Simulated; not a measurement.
**Worked example: correlation energy of AsH₂⁺, singlet**

Geometry: a point of a stretch scan, not a stationary point.

```xyz
3

As    0.0000   -0.0512   -0.0235
H     0.0000    1.0215   -1.1144
H     0.0000    2.7821    2.8579
```

Basis cc-pVDZ. Correlated methods freeze the noble-gas cores and the filled d shells of p-block atoms, which leaves 6 electrons in 23 orbitals. Prefix R: restricted or restricted open-shell reference. No spin–orbit coupling is included, and no scalar relativity.

Full CI is exact within this basis and frozen core; it isn't the basis-set limit.

Runs differ by some tens of microhartree through their thresholds, so steps under 0.03 kcal/mol mean nothing.

```json
{"level": "RHF", "total energy (hartree)": "-2234.752262"}
{"level": "RMP2", "total energy (hartree)": "-2234.907374"}
{"level": "RCCSD*", "total energy (hartree)": "-2234.971131"}
{"level": "RCCSD(T)*", "total energy (hartree)": "-2234.990540"}
{"level": "RCCSDT*", "total energy (hartree)": "-2234.983066"}
{"level": "RCCSDT(Q)*", "total energy (hartree)": "-2234.983546"}
{"level": "RCCSDTQ*", "total energy (hartree)": "-2234.983318"}
{"level": "full CI", "total energy (hartree)": "-2234.983324"}
```

Q: What is the correlation energy at full CI, and what share of it do RMP2 and RCCSD recover?

A: E(corr) = -2234.983324 − (-2234.752262) = -0.231062 hartree = -6.288 eV. RMP2: -0.155112 / -0.231062 = 67.13 %. RCCSD: -0.218869 / -0.231062 = 94.72 %.

Q: By how many kcal/mol does RCCSD(T) miss full CI (1 hartree = 627.509 kcal/mol), and which steps make up the rest?

A: -2234.990540 − (-2234.983324) = -0.007216 hartree = -4.53 kcal/mol. Steps: RCCSDT − RCCSD(T) = 4.69, RCCSDT(Q) − RCCSDT = -0.30, RCCSDTQ − RCCSDT(Q) = 0.14, full CI − RCCSDTQ = 0.00 kcal/mol. With more than one leading determinant such errors change with state and geometry, and needn't cancel in differences.

An asterisk marks runs whose energy the program itself flagged as in doubt.

Run times: 22 timed runs behind this (inputs of 3 atoms) took 0.9 to 39 s of wall time each (median 6 s), on one thread of Arm Neoverse V1. Among them: CCSD(T)/cc-pVDZ (2 runs), 5 to 6 s each; CCSDT(Q)/cc-pVDZ (2 runs), 6 to 9 s each; CCSDTQ/cc-pVDZ, 16 s. Launch command: `dft run in.yaml --threads 1 --pin off --events-out ev --progress --plain --max-ram 2393MiB`. This isn't a like-for-like benchmark. The hosts were shared with other jobs. The program was a development build.
